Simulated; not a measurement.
Rock-salt TiN

Calculation: PBE (PAW).

Numerical settings: plane-wave cutoff 520 eV, 16×16×16 k mesh, Fermi–Dirac smearing 0.1 eV, perturbation theory, no spin polarisation, scalar-relativistic PAW data made under PBE.

Cell: measured lattice: a = 4.235 Å, b = 4.235 Å, c = 4.235 Å, α = 90.00°, β = 90.00°, γ = 90.00°.

* **TO(Γ) frequency**: 513 cm⁻¹

Note: the cell isn't this level's own, so it is under some stress, which shifts stiffness and frequencies.

The result took very roughly 11 core-minutes.
